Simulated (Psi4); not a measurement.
# C2H2N2 (SMILES [H]/N=C/C#N): CCD/cc-pVDZ (density fitting, density fitting for correlation)

Aim: the energy difference between two shapes of C2H2N2 at CCD/cc-pVDZ (density fitting, density fitting for correlation), from 2 runs. 

The results are computed with Psi4 1.11.

7 further runs of the same task are left out: 2 that didn't finish, 5 set aside as unsound or not needed.

## (1) Starting point

C2H2N2: 6 atoms, total charge 0, spin state singlet. As SMILES, `[H]/N=C/C#N`. The coordinates come from a GFN2-xTB relaxation.

Bond lengths: N1–C2 1.145 Å, C2–C3 1.425 Å, C3–N4 1.256 Å, C3–H5 1.101 Å, N4–H6 1.017 Å. Angles: N1–C2–C3 177.4°, C2–C3–N4 120.5°, C2–C3–H5 112.8°, N4–C3–H5 126.8°, C3–N4–H6 115.9°.

## (2) The energy at CCD/cc-pVDZ (density fitting, density fitting for correlation)

The input, calc.py:

```python
import psi4

psi4.set_memory(1600000000)
psi4.set_num_threads(1)
psi4.set_output_file('psi4.out', False)

mol = psi4.geometry("""
0 1
N      0.688470    -1.947810     1.152190
C      0.404610    -0.983360     0.605210
C      0.113160     0.238110    -0.068720
N     -1.021350     0.433600    -0.569790
H      0.968350     0.930790    -0.083620
H     -1.153240     1.328670    -1.035260
""")

options = {'basis': 'cc-pVDZ', 'scf_type': 'df', 'freeze_core': True, 'cc_type': 'df'}
psi4.set_options(options)

result, w = psi4.energy("ccd", return_wfn=True)
print('E =', round(result, 9))
for k, v in sorted(psi4.core.scalar_variables().items()):
    print(f'{k:45s} {v:18.10f}')
```

Started as:

```bash
python calc.py
```

psi4.out:

```text
[...]
  Running in c1 symmetry.
[...]
  Nuclear repulsion =   90.977759860018807
[...]
  Multiplicity = 1
[...]
  Nalpha       = 14
  Nbeta        = 14
[...]
    Number of basis functions: 66
[...]
   @DF-RHF iter   1:  -185.68098756216793   -9.93118e-01   6.27486e-03 ADIIS/DIIS
[...]
   @DF-RHF iter  14:  -185.77329792677506   -8.52651e-13   2.87919e-09 DIIS
[...]
    Orbital Energies [Eh]
    ---------------------
    Doubly Occupied:
       1A    -15.612008     2A    -15.597714     3A    -11.348978
       4A    -11.290604     5A     -1.274456     6A     -1.233368
       7A     -0.955115     8A     -0.743722     9A     -0.710307
      10A     -0.576447    11A     -0.549779    12A     -0.489774
      13A     -0.471093    14A     -0.448551
[...]
  @DF-RHF Final Energy:  -185.77329792677506
   => Energetics <=
    Nuclear Repulsion Energy =             90.9777598600188071
    One-Electron Energy =                -430.8982856063196323
    Two-Electron Energy =                 154.1472278195257672
    Total Energy =                       -185.7732979267750579
[...]
 Multipole Moments:
 ------------------------------------------------------------------------------------
     Multipole            Electronic (a.u.)      Nuclear  (a.u.)        Total (a.u.)
 ------------------------------------------------------------------------------------
 L = 1.  Multiply by 2.5417464519 to convert [e a0] to [Debye]
 Dipole X            :          0.4421586           -0.2196096            0.2225490
 Dipole Y            :         -1.4970534            3.0868434            1.5897900
 Dipole Z            :          0.8586362           -1.5165124           -0.6578762
 Magnitude           :                                                    1.7348664
[...]
	DF-MP2 Total Energy (a.u.)         :  -186.33722278527407
[...]
```

The script printed:

```text
E = -186.352115465
CCD CORRELATION ENERGY                             -0.5788175379
CCD DOUBLES ENERGY                                 -0.5788175379
CCD SINGLES ENERGY                                  0.0000000000
CCD TOTAL ENERGY                                 -186.3521154646
CURRENT CORRELATION ENERGY                         -0.5788175379
CURRENT ENERGY                                   -186.3521154646
CURRENT REFERENCE ENERGY                         -185.7732979268
DD SOLVATION ENERGY                                 0.0000000000
HF KINETIC ENERGY                                 185.6002954141
HF POTENTIAL ENERGY                              -371.3735933409
HF TOTAL ENERGY                                  -185.7732979268
HF VIRIAL RATIO                                     2.0009321241
MP2 CORRELATION ENERGY                             -0.5639248585
MP2 DOUBLES ENERGY                                 -0.5639248585
MP2 SINGLES ENERGY                                  0.0000000000
MP2 TOTAL ENERGY                                 -186.3372227853
NUCLEAR REPULSION ENERGY                           90.9777598600
ONE-ELECTRON ENERGY                              -430.8982856063
PCM POLARIZATION ENERGY                             0.0000000000
PE ENERGY                                           0.0000000000
SCF ITERATION ENERGY                             -185.7732979268
SCF ITERATIONS                                     14.0000000000
SCF TOTAL ENERGY                                 -185.7732979268
SCS(N)-MP2 CORRELATION ENERGY                     185.7732979268
SCS(N)-MP2 TOTAL ENERGY                             0.0000000000
SCS-MP2 CORRELATION ENERGY                        185.7732979268
SCS-MP2 TOTAL ENERGY                                0.0000000000
SOS-MP2 CORRELATION ENERGY                        185.7732979268
SOS-MP2 TOTAL ENERGY                                0.0000000000
TWO-ELECTRON ENERGY                               154.1472278195
```

Run time: 3.9 s. Hardware: 1 thread of Intel Xeon Platinum 8375C at 2.90GHz (Ice Lake), shared host; peak memory 0.23 GiB.

## (3) The distorted shape, same level

The input, c2h2n2.json:

```json
{
  "schema_name": "qcschema_input",
  "schema_version": 1,
  "molecule": {
    "schema_name": "qcschema_molecule",
    "schema_version": 2,
    "symbols": ["N", "C", "C", "N", "H", "H"],
    "geometry": [1.26498645, -3.69120015, 2.14353902, 0.74402675, -1.81846644, 1.13081022, 0.20917001, 0.39158905, -0.09673319, -2.01349941, 0.82393382, -1.13483534, 1.82240652, 1.73505582, -0.12105019, -2.17271828, 2.45318954, -1.92580856],
    "molecular_charge": 0,
    "molecular_multiplicity": 1
  },
  "driver": "energy",
  "model": {
    "method": "ccd",
    "basis": "cc-pVDZ"
  },
  "keywords": {
    "reference": "rhf",
    "scf_type": "df",
    "freeze_core": true,
    "cc_type": "df"
  }
}
```

Started as:

```bash
psi4 --qcschema c2h2n2.json -n 1 --memory 1600MB
```

stdout:

```text
[...]
  Running in c1 symmetry.
[...]
  Nuclear repulsion =   90.655049399272542
[...]
  Multiplicity = 1
[...]
  Nalpha       = 14
  Nbeta        = 14
[...]
    Number of basis functions: 66
[...]
   @DF-RHF iter   1:  -185.66868359165420   -1.02414e+00   6.08383e-03 ADIIS/DIIS
[...]
   @DF-RHF iter  14:  -185.75796521939321   -9.09495e-13   4.27977e-09 DIIS
[...]
    Orbital Energies [Eh]
    ---------------------
    Doubly Occupied:
       1A    -15.616239     2A    -15.608023     3A    -11.351923
       4A    -11.297254     5A     -1.262913     6A     -1.224691
       7A     -0.985805     8A     -0.738453     9A     -0.716496
      10A     -0.581441    11A     -0.548230    12A     -0.493943
      13A     -0.472807    14A     -0.432532
[...]
  @DF-RHF Final Energy:  -185.75796521939321
   => Energetics <=
    Nuclear Repulsion Energy =             90.6550493992725421
    One-Electron Energy =                -430.1645277359458532
    Two-Electron Energy =                 153.7515131172800693
    Total Energy =                       -185.7579652193932134
[...]
 Multipole Moments:
 ------------------------------------------------------------------------------------
     Multipole            Electronic (a.u.)      Nuclear  (a.u.)        Total (a.u.)
 ------------------------------------------------------------------------------------
 L = 1.  Multiply by 2.5417464519 to convert [e a0] to [Debye]
 Dipole X            :          0.4715186           -0.1836904            0.2878281
 Dipole Y            :         -1.5223130            3.0534887            1.5311757
 Dipole Z            :          0.8838400           -1.4650181           -0.5811782
 Magnitude           :                                                    1.6628626
[...]
	DF-MP2 Total Energy (a.u.)         :  -186.33047041680280
[...]
```

The result, in JSON:

```text
{
 "driver": "energy",
 "model": {
  "method": "ccd",
  "basis": "cc-pVDZ"
 },
 "success": true,
 "return_result": -186.34260183545646,
 "properties": {
  "calcinfo_nbasis": 66,
  "calcinfo_nmo": 66,
  "calcinfo_nalpha": 14,
  "calcinfo_nbeta": 14,
  "calcinfo_natom": 6,
  "nuclear_repulsion_energy": 90.65504939927254,
  "return_energy": -186.34260183545646,
  "scf_one_electron_energy": -430.16452773594585,
  "scf_two_electron_energy": 153.75151311728007,
  "scf_dipole_moment": [0.2878281481320637, 1.5311757160472368, -0.5811781658871877],
  "scf_total_energy": -185.7579652193932,
  "scf_iterations": 14,
  "mp2_singles_energy": 0.0,
  "mp2_doubles_energy": -0.5725051974095974,
  "mp2_correlation_energy": -0.5725051974095834,
  "mp2_total_energy": -186.3304704168028
 }
}
```

Run time: 3.9 s. Hardware: 1 thread of Intel Xeon Platinum 8375C at 2.90GHz (Ice Lake), shared host; peak memory 0.23 GiB.

## (4) Outcome

At CCD/cc-pVDZ (density fitting, density fitting for correlation), 4 core orbitals frozen:

| quantity | value |
| --- | --- |
| first shape: total energy | -186.35212 Eh |
| first shape: HOMO energy (Hartree–Fock orbitals) | -12.21 eV |
| first shape: LUMO energy (Hartree–Fock orbitals) | 2.23 eV |
| first shape: HOMO–LUMO gap (Hartree–Fock orbitals) | 14.43 eV |
| first shape: correlation energy (4 core orbitals frozen) | -578.8 mEh |
| distorted shape: total energy | -186.34260 Eh |
| distorted shape: HOMO energy (Hartree–Fock orbitals) | -11.77 eV |
| distorted shape: LUMO energy (Hartree–Fock orbitals) | 1.64 eV |
| distorted shape: HOMO–LUMO gap (Hartree–Fock orbitals) | 13.41 eV |
| distorted shape: correlation energy (4 core orbitals frozen) | -584.6 mEh |
| energy change with the atoms displaced | 0.259 eV |

What this shows: With the atoms displaced the energy rises by 0.26 eV (6.0 kcal/mol). The first shape isn't relaxed at this level, so the change isn't measured from a minimum.
